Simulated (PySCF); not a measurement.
C₃H₅F.
InChI=1S/C3H5F/c4-3-1-2-3/h3H,1-2H2

The calculation used PySCF 2.14.0, density-fitted response routines, TDDFT B3LYP/def2-SVPD, vertical, gas phase, core orbitals frozen in the response. Geometry: GFN2-xTB; no solvent, vibrations or thermal averaging.

Q: Predict the UV-vis stick spectrum at this level.

A: 

```json
{"state": "S1", "E (eV)": "7.62", "E (hartree)": "0.2800", "f": "0.0037", "symmetry": "A″", "main configurations (H = HOMO, L = LUMO)": "H→L (95%)"}
{"state": "S2", "E (eV)": "8.04", "E (hartree)": "0.2953", "f": "0.016", "symmetry": "A″", "main configurations (H = HOMO, L = LUMO)": "H→L+1 (93%)"}
{"state": "S3", "E (eV)": "8.15", "E (hartree)": "0.2994", "f": "0.0019", "symmetry": "–", "main configurations (H = HOMO, L = LUMO)": "H-1→L (95%)"}
{"state": "S4", "E (eV)": "8.34", "E (hartree)": "0.3064", "f": "0.017", "symmetry": "A′", "main configurations (H = HOMO, L = LUMO)": "H→L+2 (98%)"}
{"state": "S5", "E (eV)": "8.57", "E (hartree)": "0.3148", "f": "0.017", "symmetry": "A′", "main configurations (H = HOMO, L = LUMO)": "H-1→L+1 (94%)"}
{"state": "S6", "E (eV)": "8.82", "E (hartree)": "0.3242", "f": "0.030", "symmetry": "A″", "main configurations (H = HOMO, L = LUMO)": "H-1→L+2 (83%), H→L+3 (13%)"}
{"state": "S7", "E (eV)": "8.93", "E (hartree)": "0.3282", "f": "0.032", "symmetry": "A″", "main configurations (H = HOMO, L = LUMO)": "H→L+3 (79%), H-1→L+2 (15%)"}
{"state": "S8", "E (eV)": "9.05", "E (hartree)": "0.3327", "f": "0.0035", "symmetry": "A″", "main configurations (H = HOMO, L = LUMO)": "H→L+4 (93%)"}
```

Triplets, Tamm–Dancoff:

| state | E (eV) | λ (nm) | main configurations (H = HOMO, L = LUMO) |
| --- | --- | --- | --- |
| T1 | 7.43 | 166.8 | H→L (84%), H→L+1 (12%) |
| T2 | 7.84 | 158.1 | H→L+1 (76%), H→L (14%) |
| T3 | 7.97 | 155.6 | H-1→L (92%) |

The lowest singlet comes at 163 nm (735 kJ/mol) in the vacuum ultraviolet; it is very weak; its leading configuration is HOMO→LUMO (95%). The largest oscillator strength of a single state is 0.032. Löwdin shares by element: HOMO carbon 66%, fluorine 24%; LUMO carbon 52%, hydrogen 14% or more (atoms not listed hold the other 35%). The listed states span 1.43 eV, and the widest gap between neighbours is 0.42 eV (S1 to S2). Of the 8 states listed, 5 reach f = 0.01 and none stays under 0.0005. The oscillator strengths of these states sum to 0.121; summed over the whole spectrum of an exact calculation they would give the number of electrons, 32 (Thomas–Reiche–Kuhn). Symmetry labels in Cs follow from the direction of the transition dipole and are given only for states with f of 0.002 or more. Only the lowest 8 singlets were computed, as vertical energies without vibronic structure.

The run took 7.9 s on an Arm Neoverse V1 with one thread (shared host).
